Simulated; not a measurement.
A run for the program: U-r2SCAN/cc-pV(T+d)Z on H2S (SMILES S), a point of a bond scan (R = 1.477 Å). Files ending in .json are basis or fitting sets from the Basis Set Exchange.

Input:
```yaml
crystal:
  periodic: [false, false, false]
  atoms:
    - {symbol: S, position_ang: [-0.00036763, 0.10310938, 0.00000000]}
    - {symbol: H, position_ang: [-1.06400241, -0.92147880, 0.00000000]}
    - {symbol: H, position_ang: [1.07054619, -0.91386824, 0.00000000]}
basis:
  gaussian:
    orbitals: cc-pV_T+d_Z.json
hamiltonian:
  xc: {name: r2SCAN}
magnetization: {spin_polarized: true, initial_magnetization: 0}
```

The head of its log:

```
WARN dft: RAYON_NUM_THREADS=2 ignored (pool sized by the plan → 2); use --threads N
Functional definition: r2SCAN
integrals: 0.01 GiB planned
416 factors; their error is unknown
mean field: 0.17 GiB planned
mean field evaluation 1: about -10866.9104 eV, gradient 8.1e0 eV
mean field evaluation 2: about -10866.8887 eV, gradient 9.1e0 eV
```

Q: What total energy does the run end on?

A: -399.3659 hartree.
